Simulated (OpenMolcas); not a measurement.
# C2H2ClN (SMILES ClC1=CN1): MP2/cc-pVDZ-DK (DKH4, Cholesky decomposition, hessian update MSP)

Aim: a structure relaxation of C2H2ClN. 

Program for the calculation: OpenMolcas 26.06.

5 further runs of the same task are left out: 2 that didn't finish, 3 set aside as unsound or not needed.

### Step 1. The system as given

C2H2ClN has 6 atoms, charge 0, and is taken as a singlet. SMILES: `ClC1=CN1`. The shape is that of a PBE0-D4/def2-TZVP optimisation. The run starts from this shape.

Bond lengths: Cl1–C2 1.663 Å, C2–C3 1.270 Å, C2–N4 1.461 Å, C3–N4 1.544 Å, C3–H5 1.072 Å, N4–H6 1.025 Å. Angles: Cl1–C2–C3 154.1°, Cl1–C2–N4 137.1°, C3–C2–N4 68.4°, C2–C3–N4 61.7°, C2–N4–C3 49.9°, C2–C3–H5 158.9°, N4–C3–H5 137.7°, C2–N4–H6 107.8°, C3–N4–H6 107.7°.

### Step 2. A structure relaxation at MP2/cc-pVDZ-DK (DKH4, Cholesky decomposition, hessian update MSP)

job.inp

```
&GATEWAY
Coord
6
bohr
Cl     0.14380816     4.14435836     1.09093889
C      0.09297453     1.07430930     0.42518838
C      0.94070566    -1.16917355     0.51872982
N     -1.69338358    -0.73321374    -0.65592394
H      2.07548620    -2.73821315     1.11418252
H     -1.47984453    -0.69919867    -2.58042102
Basis=cc-pVDZ-DK
Group=NoSym
>>> EXPORT MOLCAS_MAXITER=40
>>> Do While
&SEWARD
Medium
Relativistic=R04O02
Expert
&SCF
PrOrbitals=0
&MBPT2
Frozen=8
Grdt
&SLAPAF
HUpdate=MSP
>>> EndDo
```

Run with:

```console
$ export MOLCAS_MEM=1860
$ pymolcas job.inp > job.log
```

Standard output:

```text
--- Start Module: gateway ---
[...]
--- Stop Module: gateway /rc=_RC_ALL_IS_WELL_ ---
[...]
 ###    WARNING:  EXPERT option is ON!                                       ###
 ###############################################################################
               SEWARD will generate:
[...]
      Basis functions           70
[...]
       Convergence after  13 Iterations
[...]
::    Total SCF energy                               -592.1732330784
[...]
WARNING!
Default frozen orbitals as non valence orbitals is overwritten by user input.
Default values:   8
[...]
       Reference weight ( Cref**2 )         =        0.82790
::    Total MBPT2 energy                             -592.7365478735
[...]
 ###    WARNING:  EXPERT option is ON!                                       ###
 ###############################################################################
WARNING!
Default frozen orbitals as non valence orbitals is overwritten by user input.
Default values:   8
[...]
--- Start Module: slapaf ---
[...]
 Geometry is converged in   9 iterations to a Minimum Structure
*****************************************************************************************************************
*****************************************************************************************************************
++ Geometry section
********************************************************************************
  Geometrical information of the final structure
********************************************************************************
  NOTE: on convergence the final predicted structure will be printed here.
  This is not identical to the structure printed in the head of the output.
 *********************************************************
[...]
--- Stop Module: slapaf /rc=_RC_INVOKED_OTHER_MODULE_ ---
--- Start Module: last_energy ---
[...]
 ###    WARNING:  EXPERT option is ON!                                       ###
 ###############################################################################
[...]
       Convergence after   5 Iterations
[...]
::    Total SCF energy                               -592.1691514315
[...]
      Total spin, S                                     0.0000000000
[...]
      Total electronic charge=   38.000000
      Total            charge=   -0.000000
[...]
WARNING!
Default frozen orbitals as non valence orbitals is overwritten by user input.
Default values:   8
[...]
       Reference weight ( Cref**2 )         =        0.82304
::    Total MBPT2 energy                             -592.7390657021
[...]
      Dipole Moment (debye):
      Origin of the operator (angstrom)=   -0.0456    0.9299    0.2736
                   X=  1.6470E+00               Y= -2.7269E-01               Z= -5.6956E-01           Total=  1.7639E+00
      Quadrupole Moment (debye*angstrom):
[...]
--- Stop Module: last_energy /rc=_RC_ALL_IS_WELL_ ---
[...]
```

Wall time 9.7 min (1 thread of Arm Neoverse V2, shared host).

The path in brief:

```csv
step,energy from the first frame kept (eV),largest force (eV/Å)
0,0.0000,2.0439
1,-0.0502,0.7394
2,-0.0651,0.3443
3,-0.0668,0.2195
4,-0.0678,0.1078
5,-0.0683,0.0482
6,-0.0685,0.0263
7,-0.0685,0.0236
8,-0.0685,0.0154
```

After the run. Bond lengths: Cl1–C2 1.689 Å, C2–C3 1.298 Å, C2–N4 1.481 Å, C3–H5 1.083 Å, N4–H6 1.037 Å. Angles: Cl1–C2–C3 153.3°, Cl1–C2–N4 136.7°, C3–C2–N4 69.6°, C2–C3–H5 159.8°, C2–N4–H6 105.6°. A long bond or contact: C3–N4 1.593 Å.

### Step 3. What came out

Level: MP2/cc-pVDZ-DK (DKH4, Cholesky decomposition, hessian update MSP), 8 core orbitals frozen.

| quantity | value |
| --- | --- |
| total energy at the end | -592.73907 Eh |
| dipole moment (mean-field density) | 1.97 D |
| HOMO energy (Hartree–Fock orbitals) | -9.19 eV |
| LUMO energy (Hartree–Fock orbitals) | 3.79 eV |
| HOMO–LUMO gap (Hartree–Fock orbitals) | 12.97 eV |
| correlation energy (8 core orbitals frozen) | -569.9 mEh |

In words: At the final geometry: Bond lengths: Cl1–C2 1.689 Å, C2–C3 1.298 Å, C2–N4 1.481 Å, C3–H5 1.083 Å, N4–H6 1.037 Å. Angles: Cl1–C2–C3 153.3°, Cl1–C2–N4 136.7°, C3–C2–N4 69.6°, C2–C3–H5 159.8°, C2–N4–H6 105.6°. A long bond or contact: C3–N4 1.593 Å. The optimisation took 8 steps and changed the energy by -0.069 eV. Mulliken charges of the mean-field density run from -0.26 on N4 to +0.12 on H6; they depend strongly on the basis.
